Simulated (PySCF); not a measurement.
A molecule has these computed properties:

```
Quantity                                                                                               Result
-------------------------------------------------------------------------------------------------  ----------
highest occupied level (PBE/def2-TZVPD, PySCF; gas phase, geometry B3LYP-D3(BJ)/def2-TZVP)           -7.09 eV
mean static polarisability (ωB97X/def2-TZVPD, PySCF; gas phase, geometry B3LYP-D3(BJ)/def2-TZVP)   29.6 bohr³
orbital gap (ωB97X/def2-TZVPD, PySCF; gas phase, geometry ωB97X-D3(BJ)/def2-TZVP)                    12.96 eV
dipole moment (PBE/def2-TZVPD, PySCF; gas phase, geometry B3LYP-D3(BJ)/def2-TZVP)                      1.90 D
orbital gap (ωB97X/def2-TZVPD, PySCF; gas phase, geometry B3LYP-D3(BJ)/def2-TZVP)                    12.94 eV
orbital gap (M06-2X/def2-TZVPD, PySCF; gas phase, geometry B3LYP-D3(BJ)/def2-TZVP)                   10.26 eV
mean static polarisability (PBE/def2-TZVPD, PySCF; gas phase, geometry B3LYP-D3(BJ)/def2-TZVP)     30.7 bohr³
orbital gap (PBE/def2-TZVPD, PySCF; gas phase, geometry B3LYP-D3(BJ)/def2-TZVP)                       6.30 eV
mean static polarisability (M06-2X/def2-TZVPD, PySCF; gas phase, geometry B3LYP-D3(BJ)/def2-TZVP)  29.5 bohr³
```

Which substance is it?
A) CH3AlCl+ (SMILES [CH3][Al+][Cl])
B) Cl2Si (SMILES Cl[Si]Cl)
C) CH3Cl (SMILES CCl)
D) CH6Ti (SMILES [CH3][TiH3])

C, CH3Cl (SMILES CCl). The others differ: Cl2Si (SMILES Cl[Si]Cl) has dipole moment 0.79 D (PBE/def2-TZVPD, PySCF; gas phase, geometry PBE0-D3(BJ)/def2-TZVP) and orbital gap 3.01 eV (PBE/def2-TZVPD, PySCF; gas phase, geometry PBE0-D3(BJ)/def2-TZVP); CH3AlCl+ (SMILES [CH3][Al+][Cl]) has highest occupied level -14.02 eV (PBE/def2-TZVPD, PySCF) and mean static polarisability 46.8 bohr³ (PBE/def2-TZVPD, PySCF); CH6Ti (SMILES [CH3][TiH3]) has mean static polarisability 61.4 bohr³ (ωB97X/def2-TZVPD, PySCF) and mean static polarisability 63.2 bohr³ (PBE/def2-TZVPD, PySCF).
